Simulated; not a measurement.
Input file:

```yaml
crystal:
  periodic: [false, false, false]
  atoms:
    - {symbol: Si, position_ang: [0.000000, 0.000000, 0.000000]}
    - {symbol: H, position_ang: [0.000000, 0.000000, 1.557600]}
basis:
  gaussian: {orbitals: aug-cc-pVDZ}
total_charge: -1
magnetization: {spin_polarized: false, initial_magnetization: 2}
correlation: {method: bccd_t, electrons: valence, diis_vectors: 1}
accuracy: high
output: {forces: true}
```

```sh
$ dft run in.yaml --threads 1 --pin off --events-out ev --progress --plain --max-ram 2393MiB
```

**Question.** Roughly how long does this take on 1 thread of Intel Xeon 6975P-C, shared host, and how much host memory?

**Answer.** 2 s wall and 0.18 GiB.

```
609 factors; integrals over basis functions are off by at most 3.8e-9 eV
mean field evaluation 1: about -7874.7790 eV, gradient 1.1e1 eV
mean field evaluation 2: about -7874.7999 eV, gradient 1.1e1 eV
mean field evaluation 4: about -7876.3904 eV, gradient 1.5e0 eV
mean field evaluation 8: about -7876.4313 eV, gradient 1.9e-3 eV
mean field evaluation 16: about -7874.7790 eV, gradient 1.1e1 eV
mean field evaluation 32: about -7874.3508 eV, gradient 3.3e-3 eV
mean field evaluation 64: about -7874.3491 eV, gradient 3.6e-2 eV
mean field -7876.43128679 eV, -289.4535109525 hartree, gradient 1.9e-8 eV, S^2 2.000000; 2 other end points of the search recorded, 0 dependent functions left out
determinant -7876.43128679 eV, -289.4535109525 hartree, with singles and doubles -7879.43905282 eV, -289.5640443154 hartree
determinant -7874.35081083 eV, -289.3770548712 hartree, with singles and doubles -7877.22905470 eV, -289.4828283826 hartree
determinant -7873.81966831 eV, -289.3575357436 hartree, with singles and doubles -7876.61360806 eV, -289.4602111359 hartree
5 core orbitals not correlated: weight in the atoms' cores, before any rotation towards them, 1.000 or more for the frozen orbitals, at most 0.000 for the correlated occupied ones
reference -7876.43128679 eV, -289.4535109525 hartree; 4, 2 occupied and 27, 29 virtual orbitals, 609 factors
second order -2.33924968 eV of doubles, -0.06792626 eV of singles
cycle   1  -3.00961664 eV  change   -1.9e-3 eV  update   2.2e-3
cycle   2  -3.00838210 eV  change    1.2e-3 eV  update   9.9e-4
cycle   3  -3.00796238 eV  change    4.2e-4 eV  update   3.9e-4
...
cycle  17  -3.00796576 eV  change   -2.5e-8 eV  update   3.1e-8
cycle  18  -3.00796575 eV  change    5.6e-9 eV  update   2.4e-8
cycle  19  -3.00796575 eV  change    1.2e-9 eV  update   1.8e-8
cycle  20  -3.00796559 eV  change    1.6e-7 eV  update   6.8e-8
cycle  21  -3.00796555 eV  change    3.6e-8 eV  update   2.5e-8
cycle  22  -3.00796555 eV  change    2.6e-9 eV  update   9.7e-9
cycle  23  -3.00796555 eV  change  -9.3e-10 eV  update   4.6e-9
cycle  24  -3.00796555 eV  change  -3.9e-10 eV  update   1.9e-9
cycle  25  -3.00796555 eV  change  -1.5e-10 eV  update  8.0e-10
cycle  26  -3.00796555 eV  change  -5.3e-13 eV  update  3.7e-10
perturbative correction -0.09439607 eV, -0.0034689917 hartree
the calculation of the forces begins
Total energy: -7879.53364841 eV, -289.5675206394 hartree
Atom 0 at     0.000000     0.000000     0.000000 Å, force     0.000000     0.000000    -0.195811 eV/Å
Atom 1 at     0.000000     0.000000     1.557600 Å, force    -0.000000    -0.000000     0.195811 eV/Å
Dipole moment:    -0.000000    -0.000000     0.034867 e Å
```

Forces (eV/Å):
```
Si   0.000  0.000 -0.196
H    0.000  0.000  0.196
```
